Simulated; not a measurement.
`F/C=C/C(F)F`, charge 0, multiplicity 1.

Give a relaxed structure at PBE0-D4/def2-TZVP. (An estimate is asked.)

Computed: 
Z-matrix (Å, degrees):
```
C
F 1 1.361
F 1 1.357 2 107.4
C 1 1.486 2 110.0 3 -121.5
H 1 1.096 2 107.0 3 115.3
C 4 1.319 1 122.2 2 122.6
H 4 1.084 1 116.9 2 -57.8
F 6 1.330 4 121.7 1 179.8
H 6 1.083 4 125.3 1 -0.1
```
This is one stationary point; other conformers may exist.

Wall-clock time of a run on this molecule: PBE0-D4/def2-TZVP vibrational analysis, 81 s. It ran on 4 threads of Arm Neoverse V2. Shared host; development build.
